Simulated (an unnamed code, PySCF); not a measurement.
Species: oxygen atom, O, net charge 0, triplet state.

Total electronic energies in hartree. Cores are frozen in the correlated levels unless marked. Open shells are spin-unrestricted. No spin-orbit coupling. Non-relativistic. CBS marks a two-point X^-3 extrapolation of the correlation energy; Hartree-Fock from the larger set (for Q and 5 zeta extrapolated as (X+1)exp(-9√X)). [CCSD(T)-MP2]/basis is that difference in the basis named.

```json
[
 {"level": "HF/aug-cc-pVDZ", "program": "unnamed code", "energy (Eh)": "-74.79660"},
 {"level": "HF/def2-TZVPD", "program": "PySCF", "energy (Eh)": "-74.81595"},
 {"level": "RI-HF/cc-pVTZ", "program": "unnamed code", "energy (Eh)": "-74.81176"},
 {"level": "RI-MP2/cc-pVQZ", "program": "unnamed code", "energy (Eh)": "-74.97484"},
 {"level": "RI-MP2/def2-QZVPPD", "program": "unnamed code", "energy (Eh)": "-74.97554"},
 {"level": "CCSD(T)/6-31G*", "program": "unnamed code", "energy (Eh)": "-74.89664"},
 {"level": "RI-MP2/CBS(aug-cc-pVTZ,aug-cc-pVQZ)+[CCSD(T)-MP2]/aug-cc-pVTZ", "program": "unnamed code", "energy (Eh)": "-75.0056"},
 {"level": "RI-MP2/CBS(cc-pVTZ,cc-pVQZ)+[CCSD(T)-MP2]/cc-pVTZ", "program": "unnamed code", "energy (Eh)": "-75.0044"},
 {"level": "CCSD(T)/CBS(cc-pVQZ,cc-pV5Z)", "program": "unnamed code", "energy (Eh)": "-75.0057"}
]
```

Totals of different functionals don't rank their quality; only differences between species are comparable.

The unnamed code is an electronic-structure program.
